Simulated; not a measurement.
# As₂S₃: from a trial structure to a relaxed crystal

The calculation used DFT PBE, scalar-relativistic, plane waves, PAW. Cutoff 420 eV, Γ-centred k mesh, Gaussian smearing, no spin polarisation in the final step.

As₂S₃ was placed on the sites of a reported Mg3P2 cell (Pn-3m, No. 224), with As in place of P, S in place of Mg, at a guessed volume.

```yaml
crystal:
  lattice:
    - [6.55928, 0.00000, 0.00000]
    - [0.00000, 6.55928, 0.00000]
    - [0.00000, 0.00000, 6.55928]
  atoms:
    - { symbol: As, position: [0.25000, 0.25000, 0.25000] }
    - { symbol: As, position: [0.25000, 0.75000, 0.75000] }
    - { symbol: As, position: [0.75000, 0.75000, 0.25000] }
    - { symbol: As, position: [0.75000, 0.25000, 0.75000] }
    - { symbol: S, position: [0.00000, 0.50000, 0.50000] }
    - { symbol: S, position: [0.00000, 0.50000, 0.00000] }
    - { symbol: S, position: [0.50000, 0.00000, 0.50000] }
    - { symbol: S, position: [0.00000, 0.00000, 0.50000] }
    - { symbol: S, position: [0.50000, 0.00000, 0.00000] }
    - { symbol: S, position: [0.50000, 0.50000, 0.00000] }
```

Cell and atoms relax at zero pressure; the relaxation can't lower the symmetry of the start. After a coarse first stage the cell is made exact in the group found at 0.06 Å.

Energies over the elements count from the elements' standard structures at the same level, with no empirical corrections.

Problem. Describe the relaxed structure.

Solution. It keeps Pn-3m (No. 224). Conventional cell: a = 6.110 Å. As is coordinated by 6 S at 2.65 Å; S has 4 As at 2.65 Å and 4 S at 3.06 Å.

```cif
data_structure
_symmetry_space_group_name_H-M 'Pn-3m:1'
_symmetry_Int_Tables_number 224
_cell_length_a 6.1103
_cell_length_b 6.1103
_cell_length_c 6.1103
_cell_angle_alpha 90.000
_cell_angle_beta 90.000
_cell_angle_gamma 90.000
_cell_volume 228.13
loop_
_atom_site_label
_atom_site_type_symbol
_atom_site_symmetry_multiplicity
_atom_site_Wyckoff_symbol
_atom_site_fract_x
_atom_site_fract_y
_atom_site_fract_z
_atom_site_occupancy
As1 As 4 b 0.25000 0.25000 0.25000 1
S1 S 6 d 0.00000 0.50000 0.50000 1
```

Problem. What are its volume, energy, density and gap?

Solution. The volume per atom is 22.81 Å³, the density is 3.58 g/cm³ and the energy over the elements is 0.37 eV/atom. The gap on the 6×6×6 mesh is 0 eV (a metal).

The final run used a 6×6×6 mesh on its 10-atom cell and 0.10 eV smearing. For metals, differences of a few meV/atom aren't resolved. Symmetry constrained the relaxation, so the result can be a saddle point.

Cost: 3 runs of about 1.8 core-minutes in all, on Arm Neoverse V2 (shared hosts).